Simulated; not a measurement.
A run for the program: U-CCSD(T)/cc-pVTZ on CH4O (SMILES CO), a point of a bond scan (R = 1.918 Å).

Input:
```yaml
crystal:
  periodic: [false, false, false]
  atoms:
    - {symbol: C, position_ang: [-0.62975669, 0.15473928, 0.15036511]}
    - {symbol: O, position_ang: [1.13684787, -0.38849374, -0.36206404]}
    - {symbol: H, position_ang: [-0.79856416, 0.05001788, 1.22795987]}
    - {symbol: H, position_ang: [-1.32460837, -0.50222009, -0.37088788]}
    - {symbol: H, position_ang: [-0.84623247, 1.18809559, -0.14286853]}
    - {symbol: H, position_ang: [1.77523949, 0.17607714, 0.08445026]}
basis:
  gaussian:
    orbitals: cc-pVTZ
correlation: {method: ccsd_t, electrons: outside_noble_gas}
scf: {omitted_lower_state_checks: [cluster_reference]}
magnetization: {spin_polarized: true, initial_magnetization: 0}
```

The log:

```
WARN dft: RAYON_NUM_THREADS=2 ignored (pool sized by the plan → 2); use --threads N
Functional definition: HF
these checks for a lower state are left out or cut short: cluster_reference
integrals: 0.27 GiB planned
657 factors; integrals over basis functions are off by at most 1.0e-3 eV
mean field: 0.23 GiB planned
mean field evaluation 1: about -3127.0741 eV, gradient 2.4e1 eV
mean field evaluation 2: about -3127.0736 eV, gradient 2.4e1 eV
mean field evaluation 4: about -3129.3230 eV, gradient 2.0e0 eV
mean field evaluation 8: about -3129.3517 eV, gradient 3.9e-4 eV
mean field evaluation 16: about -3129.4781 eV, gradient 9.0e-2 eV
mean field -3129.47872247 eV, -115.0062218140 hartree, gradient 1.2e-6 eV, S^2 0.335232; 1 other end points of the search recorded, 0 dependent functions left out
2 core orbitals not correlated
reference -3129.47872247 eV, -115.0062218140 hartree; 7, 7 occupied and 107, 107 virtual orbitals, 657 factors
second order -11.24633893 eV of doubles, -0.00000000 eV of singles
coupled cluster: 0.70 GiB planned
cycle   1  -11.58147160 eV  change   -3.4e-1 eV  update   9.6e-2
cycle   2  -12.02827623 eV  change   -4.5e-1 eV  update   4.8e-2
cycle   3  -12.24956843 eV  change   -2.2e-1 eV  update   4.1e-2
cycle   4  -12.36071500 eV  change   -1.1e-1 eV  update   2.5e-2
cycle   5  -12.38227899 eV  change   -2.2e-2 eV  update   1.0e-2
cycle   6  -12.39475813 eV  change   -1.2e-2 eV  update   3.8e-3
cycle   7  -12.39447587 eV  change    2.8e-4 eV  update   1.4e-3
cycle   8  -12.39495905 eV  change   -4.8e-4 eV  update   6.3e-4
cycle   9  -12.39488524 eV  change    7.4e-5 eV  update   2.5e-4
cycle  10  -12.39499465 eV  change   -1.1e-4 eV  update   9.0e-5
cycle  11  -12.39507770 eV  change   -8.3e-5 eV  update   3.0e-5
cycle  12  -12.39508171 eV  change   -4.0e-6 eV  update   1.0e-5
coupled cluster: 0.71 GiB planned
perturbative correction -0.50691332 eV, -0.0186287210 hartree
Total energy: -3142.38071751 eV, -115.4803613863 hartree
Checks for a lower state left out: cluster_reference
```

The calculation finished and met its thresholds. Its determinant has ⟨S²⟩ = 0.34, a mixture of spin states.

Cost: very roughly 19 core-seconds.
